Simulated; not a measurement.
C₆⁻. Charge -1, multiplicity 2. Geometry PBE0-D4/def2-SVPD; atoms count from 1.

Cartesian coordinates in Å:
```
C -0.701 -0.197 -1.342
C -1.030 0.327 -0.129
C 0.500 0.140 0.957
C 1.445 -0.458 0.181
C -0.744 0.655 1.161
C 0.531 -0.467 -0.828
```

The structure comes from a short search, and lower isomers may exist.

Problem. Estimate the Mulliken populations from the PBE0/def2-TZVPD orbitals of the program.

Solution. 
```csv
atom,charge (e),spin (α − β)
C1,-0.88,0.16
C2,0.55,0.17
C3,0.55,0.17
C4,-0.88,0.16
C5,-0.88,0.16
C6,0.55,0.17
```
Mulliken values depend strongly on the basis. With diffuse functions, as here, like atoms can get unlike values, and bond orders can come out too low or too high.

Problem. Where does the spin sit?

Solution. Summed by element: C 1.00, of 1 unpaired in all. Largest on single atoms: C3 0.17, C2 0.17, C6 0.17.

Problem. And the Mayer bond orders between heavy atoms (over 0.3)?

Solution. C1–C2 0.96 (1.36 Å); C1–C6 0.96 (1.36 Å); C2–C5 0.96 (1.36 Å); C3–C4 0.96 (1.36 Å); C3–C5 0.96 (1.36 Å); C4–C6 0.96 (1.36 Å).
